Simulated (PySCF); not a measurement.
Results of G0W0@PBE0 in PySCF (GTH pseudopotentials, Gaussian basis, analytic continuation) for rock-salt MgO.

The same calculation (at the measured cell, 9.307 Å³/atom) with different numerical settings; throughout: k mesh 2×2×2:

```csv
run,basis,gap over the k-points evaluated (eV)
1,DZ,7.533
2,TZ,7.550
3,QZ,7.558
```

In the column gap over the k-points evaluated (eV) the first row differs from the last by -0.025 and the next to last by -0.008.

The last row is no converged limit: other settings stay fixed.
